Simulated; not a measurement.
in.yaml

```yaml
crystal:
  periodic: [false, false, false]
  atoms:
    - {symbol: Al, position_ang: [0.000000, 0.000000, 0.110806]}
    - {symbol: C, position_ang: [0.000000, 0.000000, -1.812723]}
    - {symbol: H, position_ang: [0.000000, 0.000000, 1.701917]}
basis:
  gaussian: {orbitals: cc-pVDZ}
magnetization: {spin_polarized: false, initial_magnetization: 2}
correlation: {method: sc_nevpt2, electrons: outside_noble_gas}
accuracy: high
```

```sh
$ dft run in.yaml --threads 1 --pin off --events-out ev --progress --plain --max-ram 2393MiB
```

Question: One thing in this input was set wrong on purpose, beside settings that are merely unusual. What is the gravest fault, and what does the program do?

Answer: Method needs an active space. How the run ends: refused.
```
Error: this correlation method needs an active space: name one as the reference
```

Cost: the CCSD(T)/cc-pVDZ run behind this (3 atoms in its input) lasted 0.03 s of wall time on one thread of Arm Neoverse V2. The host was shared, and the program was a development build.
